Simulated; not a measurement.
The same path of BH5N2 + H2 (10 atoms, charge 0, multiplicity 1) was run 3 times with different band settings. Lost on the way: H9–H10. Made: B1–H9, N2–H10.

All numbers below come from RKS PBE0-D4/def2-SVP.

Relaxed end points:

```xyz
10
Properties=species:S:1:pos:R:3
B 0.137 -0.465 -0.026
N 0.069 -0.158 1.354
H -0.802 -0.183 1.862
H 0.875 0.009 1.941
N 1.347 -0.510 -0.749
H 2.259 -0.328 -0.352
H 1.370 -0.713 -1.737
H -0.897 -0.697 -0.616
H -0.444 3.166 1.829
H -0.339 2.435 1.634
```

```xyz
10
Properties=species:S:1:pos:R:3
B 0.108 0.548 0.013
N -0.028 0.364 1.682
H -0.180 -0.621 1.901
H 0.850 0.640 2.124
N 1.252 -0.318 -0.390
H 1.022 -1.087 -1.008
H 2.052 0.168 -0.780
H -1.001 0.185 -0.382
H 0.289 1.761 -0.102
H -0.790 0.916 2.082
```

Common settings: movable images 7; climbing image yes; optimiser quadratic models (default); start path through a guess of the saddle point; iteration limit 60; end points relaxed.

| run | spring | force threshold |
| --- | --- | --- |
| 1 | 5.0 eV/Å² | 0.03 eV/Å |
| 2 | 2.0 to 10.0 eV/Å², energy-weighted | 0.03 eV/Å |
| 3 | 5.0 eV/Å² | 0.5 eV/Å |

Q: What does each run give, and how far can it be trusted?

A: Run 1: converged after 19 iterations, highest image 2.067 eV above the first end. Neighbouring images differ by up to 1.3 eV, so the band resolves the path poorly. A vibrational analysis at the climbing image gives one clearly imaginary mode, 1380i cm⁻¹: a first-order saddle point.
Run 2: converged after 19 iterations, highest image 2.066 eV above the first end. Another band between the same ends (7 images) ends at a top of the same energy, where a vibrational analysis finds 1 clearly imaginary mode.
Run 3: converged after 13 iterations, highest image 2.083 eV above the first end. The threshold of 0.5 eV/Å is loose, so the images may lie well off the minimum-energy path. Neighbouring images differ by up to 1.4 eV, so the band resolves the path poorly. The order of the stationary point at the top wasn't checked.
The orbitals stay closed-shell, which can raise the energy where a bond breaks towards radicals; this wasn't checked here.

Wall time of the runs: PBE0-D4/def2-SVP relaxation (2 runs, 10 atoms), 15 to 21 s each; PBE0-D4/def2-SVP vibrational analysis, 40 s; PBE0-D4/def2-SVP path search (3 runs, 10 atoms), 78 s to 1.9 min each. They ran on one thread of AMD EPYC 9R45 (Zen 5). Launch command: `dft run input.yaml --threads 1 --pin off --max-ram 2048MiB --backend cpu --events-out ev --progress --plain --runs-dir out`. Each time covers all that its run computed. The hosts were shared, so the times are rough. The program was a development build.
